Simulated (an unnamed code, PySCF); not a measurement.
Reaction (SMILES): C#C (C2H2) -> [C]#C + H atom (the C-H bond at the site shown breaks; other sites are not compared here)
Each molecule is optimised on its own at B3LYP-D3(BJ)/def2-TZVP (unnamed code). Markedly spin-contaminated UHF reference, which strains HF, MP2 and, less, CCSD(T): [C]#C. High T1 diagnostic, so coupled cluster is less sure: [C]#C.

Wanted: bond dissociation energy (enthalpy at 298 K, with B3LYP-D3(BJ) rigid-rotor harmonic-oscillator terms from PySCF), in kcal/mol. Correlated levels leave the core frozen unless marked. UHF or UKS for open shells. Spin-orbit coupling is left out. No relativistic terms. CBS(X,Y): correlation extrapolated as X^-3; Hartree-Fock from the larger set.

From measured enthalpies of formation at 298 K: 132.6 kcal/mol (C#C (C2H2) 54.6, ATcT 1.112; [C]#C 135.1, G2/97 table; H atom 52.1, ATcT 1.112). It holds spin-orbit effects, which the calculations lack, and core correlation, which the frozen-core levels lack. This is an older compilation, not checked against later work.

```tsv
level	program	bond dissociation energy (kcal/mol)	error against measurement
BLYP-D4/def2-TZVPD	unnamed code + dftd4	132.6	0.0
BLYP/def2-TZVPD	unnamed code	132.2	-0.4
revPBE-D3(BJ)/def2-TZVPD	unnamed code + dftd3	129.4	-3.2
B3LYP-D3(BJ)/def2-TZVPD	unnamed code + dftd3	134.2	1.6
r2SCANh-D4/def2-TZVPD	unnamed code + dftd4	129.5	-3.1
HSE06-D4/def2-TZVPD	unnamed code + dftd4	131.4	-1.2
CCSD(T)/CBS(def2-TZVPPD,def2-QZVPPD)	unnamed code	133.8	1.2
```
